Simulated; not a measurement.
Input (PBE0/6-31G*):

Input:
```yaml
crystal:
  periodic: [false, false, false]
  atoms:
    - {symbol: C, position_ang: [-0.57228123, 0.00747040, -0.00078176]}
    - {symbol: F, position_ang: [0.71108630, -0.07346237, -0.05506023]}
    - {symbol: H, position_ang: [-0.92248287, 0.17658991, 1.10430640]}
    - {symbol: H, position_ang: [-0.90855118, 1.12961277, 0.01268942]}
    - {symbol: H, position_ang: [-1.13505528, -0.68986378, -0.61676320]}
basis:
  gaussian:
    orbitals: 6-31G*
hamiltonian:
  xc: {name: PBE0}
total_charge: 1
magnetization: {spin_polarized: true, initial_magnetization: 1}
```

End of the output:

```
WARN dft: RAYON_NUM_THREADS=1 ignored (pool sized by the plan → 1); use --threads N
Functional definition: PBE0
integrals: 0.01 GiB planned
365 factors; integrals over basis functions are off by at most 1.3e-3 eV
mean field: 0.09 GiB planned
mean field evaluation 1: about -3779.3959 eV, gradient 4.4e1 eV
mean field evaluation 2: about -3765.6203 eV, gradient 7.7e1 eV
mean field evaluation 4: about -3786.0083 eV, gradient 3.7e0 eV
mean field evaluation 8: about -3786.0611 eV, gradient 3.6e-2 eV
mean field evaluation 16: about -3786.0611 eV, gradient 2.3e-5 eV
mean field -3786.06114523 eV, -139.1351808028 hartree, gradient 2.3e-5 eV, S^2 0.753001; 0 other end points of the search recorded, 0 dependent functions left out
reference -3786.06115690 eV, -139.1351812316 hartree; 9, 8 occupied and 27, 28 virtual orbitals, 365 factors
Total energy: -3786.06115690 eV, -139.1351812316 hartree
```
